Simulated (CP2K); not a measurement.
# C2H3F3 (1,1,2-trifluoroethane) at MNDO

What is the vertical singlet–triplet gap of C2H3F3 (1,1,2-trifluoroethane) at MNDO? 

The calculation is run with CP2K 2026.2.

2 further runs of the same task are left out: 2 set aside as unsound or not needed.

## (1) Starting point

The species is C2H3F3 (8 atoms), meant as a singlet with charge 0. As SMILES, `FCC(F)F`. Geometry: relaxed at PBE0-D4/def2-TZVP. This is one conformer, not always the lowest.

Bond lengths: F1–C2 1.367 Å, C2–C3 1.507 Å, C3–F4 1.353 Å, C3–F5 1.353 Å, C2–H6 1.094 Å, C2–H7 1.094 Å, C3–H8 1.097 Å. Some angles: F1–C2–C3 110.8°, C2–C3–F4 110.7°, C2–C3–F5 110.6°, F4–C3–F5 107.7°, F1–C2–H6 109.2°, F1–C2–H7 109.2°, C3–C2–H6 109.0°, C3–C2–H7 109.0°, C2–C3–H8 111.0°, F4–C3–H8 108.4°.

## (2) Energy and forces at MNDO

File molecule.xyz:

```xyz
8

F     -0.985900     1.458500     0.050800
C      0.087900     0.678700     0.379800
C     -0.007400    -0.670200    -0.285700
F     -1.136200    -1.311100     0.094600
F     -0.044700    -0.536600    -1.631300
H      0.112100     0.539700     1.464900
H      1.006200     1.174300     0.050700
H      0.852800    -1.298700    -0.023800
```

File job.inp:

```
&GLOBAL
  PROJECT job
  RUN_TYPE ENERGY_FORCE
  PRINT_LEVEL MEDIUM
&END

&FORCE_EVAL
  METHOD QUICKSTEP
  &DFT
    &QS
      METHOD MNDO
      EPS_DEFAULT 1.0E-10
      &SE
        &COULOMB
          CUTOFF [angstrom] 50
          RC_RANGE [angstrom] 0
        &END
        &EXCHANGE
          CUTOFF [angstrom] 50
          RC_RANGE [angstrom] 0
        &END
      &END
    &END
    &POISSON
      PERIODIC NONE
      POISSON_SOLVER ANALYTIC
    &END
    &SCF
      SCF_GUESS ATOMIC
      EPS_SCF 1.0E-07
      MAX_SCF 100
      ADDED_MOS 4
      &DIAGONALIZATION
        ALGORITHM STANDARD
      &END
      &MIXING
        METHOD DIRECT_P_MIXING
        ALPHA 0.4
      &END
    &END
    &PRINT
      &MOMENTS
        PERIODIC F
        REFERENCE COM
        MAX_MOMENT 1
      &END
      &MO ON
        ENERGIES T
        OCCUPATION_NUMBERS T
        NDIGITS 6
        &EACH
          QS_SCF 0
        &END
        ADD_LAST NUMERIC
      &END
      &HIRSHFELD OFF
      &END
    &END
  &END
  &SUBSYS
    &CELL
      ABC 14.1 14.8 15.1
      PERIODIC NONE
    &END
    &TOPOLOGY
      COORD_FILE_NAME molecule.xyz
      COORD_FILE_FORMAT XYZ
      &CENTER_COORDINATES
      &END
    &END
  &END
  &PRINT
    &FORCES ON
    &END
  &END
&END
```

Started as:

```bash
OMP_NUM_THREADS=1 cp2k.psmp -i job.inp > job.out 2>&1
```

Log:

```text
CP2K| version string:                                       CP2K version 2026.2
[...]
 GLOBAL| Method name                                                        CP2K
[...]
 GLOBAL| Run type                                                   ENERGY_FORCE
[...]
                             - Atoms:                                          8
[...]
                             - Spherical basis functions:                     23
[...]
 Number of electrons:                                                         32
[...]
     1 P_Mix/Diag. 0.40E+00    0.0     0.80405840       -57.5976494149 -5.76E+01
[...]
    17 DIIS/Diag.  0.55E-07    0.0     0.00000005       -63.8479353555 -7.67E-13
  *** SCF run converged in    17 steps ***
  Core-core repulsion energy [eV]:                           2682.82578720479523
  Core Hamiltonian energy [eV]:                             -2903.47949901020411
  Two-electron integral energy [eV]:                        -3033.47393120591914
  Electronic energy [eV]:                                   -4420.21646461316323
  Total energy [eV]:                                        -1737.39067740836822
  Atomic reference energy [eV]:                              1730.82787810543755
  Heat of formation [kcal/mol]:                              -151.34175922716867
[...]
 SE_DIPOLE| Moment [Debye]         -3.08264168       0.24249799      -1.84102332
 SE_DIPOLE| Derivative [a.u.]       0.00000000       0.00000000       0.00000000
 ENERGY| Total FORCE_EVAL ( QS ) energy [hartree]            -63.847935355546490
 FORCES| Atomic forces [hartree/bohr]
 FORCES|   Atom     x               y               z               |f|
 FORCES|      1  1.26219810E-02 -1.95713100E-03  7.10498944E-03   1.46159379E-02
 FORCES|      2 -2.82720432E-02  6.02712863E-02  9.22456176E-03   6.72088455E-02
 FORCES|      3 -1.67769402E-02 -3.75925159E-02 -2.76122398E-02   4.95691311E-02
 FORCES|      4 -1.04770809E-02 -1.09944656E-02 -4.91731173E-03   1.59633159E-02
 FORCES|      5 -5.23116617E-03 -7.28611904E-03 -1.30965707E-02   1.58736510E-02
 FORCES|      6  3.98783110E-03  8.58507496E-04  2.21570843E-02   2.25294522E-02
 FORCES|      7  1.92352911E-02  1.16668849E-02 -1.90335537E-03   2.25773202E-02
 FORCES|      8  2.49121274E-02 -1.49664471E-02  9.04284210E-03   3.04365179E-02
 FORCES| Sum     1.11022302E-16 -7.91033905E-16  1.02695630E-15
 FORCES| Total atomic force                                       1.30103798E-15
[...]
```

Run time: 0.2 s. Hardware: 1 thread of Arm Neoverse V2, shared host.

## (3) The triplet at the same level

molecule.xyz is that of step 2.

File molecule.inp:

```
&GLOBAL
   PROJECT_NAME molecule
   RUN_TYPE ENERGY_FORCE
   PRINT_LEVEL MEDIUM
&END GLOBAL

&FORCE_EVAL
   METHOD QS
   &DFT
      MULTIPLICITY 3
      UKS T
      &QS
         METHOD MNDO
         EPS_DEFAULT 1.0E-10
         &SE
            &COULOMB
               CUTOFF [angstrom] 50
               RC_RANGE [angstrom] 0
            &END COULOMB
            &EXCHANGE
               CUTOFF [angstrom] 50
               RC_RANGE [angstrom] 0
            &END EXCHANGE
         &END SE
      &END QS
      &POISSON
         PERIODIC NONE
         POISSON_SOLVER ANALYTIC
      &END POISSON
      &SCF
         SCF_GUESS ATOMIC
         EPS_SCF 1.0E-07
         MAX_SCF 80
         ADDED_MOS 4
         &DIAGONALIZATION
            ALGORITHM STANDARD
         &END DIAGONALIZATION
         &MIXING
            METHOD DIRECT_P_MIXING
            ALPHA 0.4
         &END MIXING
      &END SCF
      # extra output
      &PRINT
         &MOMENTS
            PERIODIC F
            REFERENCE COM
            MAX_MOMENT 1
         &END MOMENTS
         &MO ON
            ENERGIES T
            OCCUPATION_NUMBERS T
            NDIGITS 6
            &EACH
               QS_SCF 0
            &END EACH
            ADD_LAST NUMERIC
         &END MO
         &HIRSHFELD OFF
         &END HIRSHFELD
      &END PRINT
   &END DFT
   # atoms, cell and kinds
   &SUBSYS
      &CELL
         ABC 14.1 14.8 15.1
         PERIODIC NONE
      &END CELL
      &TOPOLOGY
         COORD_FILE_NAME molecule.xyz
         COORD_FILE_FORMAT XYZ
         &CENTER_COORDINATES
         &END CENTER_COORDINATES
      &END TOPOLOGY
   &END SUBSYS
   &PRINT
      &FORCES ON
      &END FORCES
   &END PRINT
&END FORCE_EVAL
```

Started as:

```bash
OMP_NUM_THREADS=1 cp2k.psmp -i molecule.inp > molecule.out 2>&1
```

Log:

```text
CP2K| version string:                                       CP2K version 2026.2
[...]
 GLOBAL| Method name                                                        CP2K
[...]
 GLOBAL| Run type                                                   ENERGY_FORCE
[...]
                             - Atoms:                                          8
[...]
                             - Spherical basis functions:                     23
[...]
 Number of electrons:                                                         17
[...]
     1 P_Mix/Diag. 0.40E+00    0.0     0.44866930       -57.5976494149 -5.76E+01
[...]
    35 DIIS/Diag.  0.27E-07    0.0     0.00000002       -63.6114383962 -1.28E-13
  *** SCF run converged in    35 steps ***
  Core-core repulsion energy [eV]:                           2682.82578720479523
  Core Hamiltonian energy [eV]:                             -2889.16586460606686
  Two-electron integral energy [eV]:                        -3049.23038092870911
  Electronic energy [eV]:                                   -4413.78105507042164
  Total energy [eV]:                                        -1730.95526786562596
  Atomic reference energy [eV]:                              1730.82787810543755
  Heat of formation [kcal/mol]:                                -2.93767789087158
[...]
 SE_DIPOLE| Moment [Debye]         -2.80663873       0.61392083      -1.49992777
 SE_DIPOLE| Derivative [a.u.]       0.00000000       0.00000000       0.00000000
 ENERGY| Total FORCE_EVAL ( QS ) energy [hartree]            -63.611438396161198
 FORCES| Atomic forces [hartree/bohr]
 FORCES|   Atom     x               y               z               |f|
 FORCES|      1  3.73440889E-02 -3.06117985E-02  9.87797977E-03   4.92872972E-02
 FORCES|      2 -3.34907116E-02  2.35484784E-01  8.45315870E-02   2.52428803E-01
 FORCES|      3 -5.63958385E-02 -1.99222486E-01 -1.25173924E-01   2.41947516E-01
 FORCES|      4  1.17202703E-02  1.01328269E-02 -9.87507038E-03   1.83726953E-02
 FORCES|      5 -5.52844204E-03 -2.11577463E-03  1.75065138E-02   1.84802110E-02
 FORCES|      6 -1.53261504E-03 -1.33426771E-02  1.80460279E-02   2.24952231E-02
 FORCES|      7  1.82567819E-02  6.92930310E-04 -1.31956770E-02   2.25369947E-02
 FORCES|      8  2.96264660E-02 -1.01780518E-03  1.82825632E-02   3.48283726E-02
 FORCES| Sum    -6.10622664E-16 -1.49880108E-15 -7.77156117E-16
 FORCES| Total atomic force                                       1.79533739E-15
[...]
```

Run time: 0.24 s. Hardware: 1 thread of Arm Neoverse V2, shared host.

## (4) What came out

Level: MNDO.

```
                                          quantity            value
                             singlet: total energy     -63.84794 Eh
                            singlet: dipole moment           3.60 D
                              singlet: HOMO energy        -13.02 eV
                              singlet: LUMO energy          2.23 eV
                            singlet: HOMO–LUMO gap         15.25 eV
singlet: heat of formation at this unrelaxed shape  -151.3 kcal/mol
                 singlet: largest force on an atom       3.456 eV/Å
                             triplet: total energy     -63.61144 Eh
                            triplet: dipole moment           3.24 D
       triplet: HOMO energy (highest over α and β)         -7.18 eV
        triplet: LUMO energy (lowest over α and β)         -4.30 eV
triplet: heat of formation at this unrelaxed shape    -2.9 kcal/mol
                 triplet: largest force on an atom      12.980 eV/Å
  vertical energy of the triplet above the singlet         6.435 eV
```

What this shows: At this shape the triplet lies 6.44 eV (148 kcal/mol) above the singlet. The largest force (singlet) is 3.46 eV/Å: the shape isn't a stationary point for this species at this level.
